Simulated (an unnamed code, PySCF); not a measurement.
Dimer: C2H4 (SMILES C=C) (first 6 atoms) with CH2O (SMILES C=O); geometry from B3LYP-D3(BJ)/def2-TZVP, rigid monomers moved along the line of their centres of mass till C2···C7 is 3.75 Å.
(charge 0, multiplicity 1):
```xyz
10

C     -0.641    -0.470     0.315
C      0.209     0.545     0.246
H     -0.354    -1.423     0.740
H     -1.656    -0.389    -0.057
H     -0.074     1.498    -0.184
H      1.225     0.460     0.613
C     -0.056     0.160     3.968
O      0.836    -0.555     4.332
H      0.101     1.231     3.740
H     -1.092    -0.208     3.840
```

Monomers are frozen at their geometry in the pair; levels with a basis set take the counterpoise correction.

Frozen-core correlation. CBS: X⁻³ extrapolation of the correlation energy, Hartree–Fock from the larger set.

The values were computed with the unnamed code with Gaussian orbitals; PySCF for the dispersion terms. Values without a source in brackets are computed.

PBE/def2-TZVPPD gives -44.9 meV for the interaction energy.

Task: Predict the shift from PBE, with its sign, for: PBE-D3(BJ)/def2-TZVPPD, r2SCAN/def2-TZVPPD, PBE0/def2-TZVPPD, wB97M-V/def2-TZVPPD, MP2/CBS(aug-cc-pVDZ, aug-cc-pVTZ), MP2/CBS(aug-cc-pVDZ, aug-cc-pVTZ) + ΔCCSD(T)/aug-cc-pVDZ.

Result: PBE-D3(BJ)/def2-TZVPPD -31.9; r2SCAN/def2-TZVPPD -11.4; PBE0/def2-TZVPPD 2.1; wB97M-V/def2-TZVPPD -18.6; MP2/CBS(aug-cc-pVDZ, aug-cc-pVTZ) -20.8; MP2/CBS(aug-cc-pVDZ, aug-cc-pVTZ) + ΔCCSD(T)/aug-cc-pVDZ -17.1 meV. 1 of 6 lie above PBE; the widest gap is to PBE-D3(BJ)/def2-TZVPPD.
